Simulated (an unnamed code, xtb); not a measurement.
**Ligand exchange: C2H6O + SiH4 → C2H8Si + H2O**

Species: C2H6O (ethanol) `CCO`, singlet; SiH4 (silane) `[SiH4]`, singlet; C2H8Si `CC[SiH3]`, singlet; H2O (water) `O`, singlet. The partners trade OH for SiH3: C–OH and H–SiH3 bonds give way to C–SiH3 and H–OH.

Shapes, held fixed at every level: PBE0-D4/def2-TZVP. Flexible molecules stand in one conformer, not always the lowest. Programs: unnamed code, xtb 6.7.1. The zero-point and thermal change to 298 K, harmonic and unscaled (PBE0-D4/def2-TZVP), is +2.7 kJ/mol.

```tsv
level	kind	ΔH(298 K) (kJ/mol)	less CCSD(T)/CBS estimate	core time (sum over the molecules)
GFN2-xTB	semi-empirical	+21.5	+96.2	–
HF/def2-TZVPP	Hartree–Fock	-51.9	+22.8	–
B3LYP-D4/def2-TZVPP	global hybrid	-64.7	+10.0	17 s
PBE0-D4/def2-TZVPP	global hybrid	-70.0	+4.7	10 s
wB97X-V/def2-TZVPP	range-separated hybrid	-63.3	+11.4	30 s
CCSD/def2-SVP	coupled cluster or CI	-48.2	+26.5	–
CCSD(T)/def2-TZVPP	coupled cluster or CI	-68.6	+6.1	3.5 min
CCSD(T)/CBS estimate	coupled cluster or CI	-74.7	0.0	5.3 min
```

The highest level, CCSD(T)/CBS estimate, gives ΔH(298 K) = -74.7 kJ/mol; the levels span -74.7 to +21.5. They disagree on the sign: 1 of 8 are positive. GFN2-xTB strays far from the other rows. The column of differences is taken from that level and isn't an error. No measured value is set beside it here. The CBS estimate extrapolates MP2 from def2-TZVPP and def2-QZVPP and adds CCSD(T) − MP2 in the triple-zeta set, cores frozen. CCSD(T)/CBS estimate lies outside the range of all other levels here, so it shouldn't be taken on trust. Core time is wall time times threads, on shared x86 and Arm servers, and rough.

Time and hardware: 35 of the runs behind this, on 1 to 2 threads of various AMD EPYC and Intel Xeon processors (where recorded). Of these: PBE0-D4/def2-TZVP vibrational analysis in the unnamed code (4 runs, 3 to 11 atoms), 0.8 s to 1.7 min each on 2 threads. Some hosts were shared, and the unnamed code was a development build.
